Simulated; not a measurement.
Input for the program: R-r2SCAN/def2-TZVPPD on C2H4 (SMILES C=C). Files ending in .json are basis or fitting sets from the Basis Set Exchange.

Input:
```yaml
crystal:
  periodic: [false, false, false]
  atoms:
    - {symbol: C, position_ang: [0.51837406, -0.50382232, 0.28773583]}
    - {symbol: C, position_ang: [-0.39772935, 0.43655513, 0.46909878]}
    - {symbol: H, position_ang: [0.85996145, -0.79038651, -0.69979840]}
    - {symbol: H, position_ang: [0.96667999, -1.02877161, 1.12300992]}
    - {symbol: H, position_ang: [-0.73507478, 0.71854131, 1.45917579]}
    - {symbol: H, position_ang: [-0.84210873, 0.95753336, -0.37098124]}
basis:
  gaussian:
    orbitals: def2-TZVPPD.json
hamiltonian:
  xc: {name: r2SCAN}
scf: {lower_state_search: off}
```

Problem. Give the final energy of this run.

Solution. -78.5625 hartree.
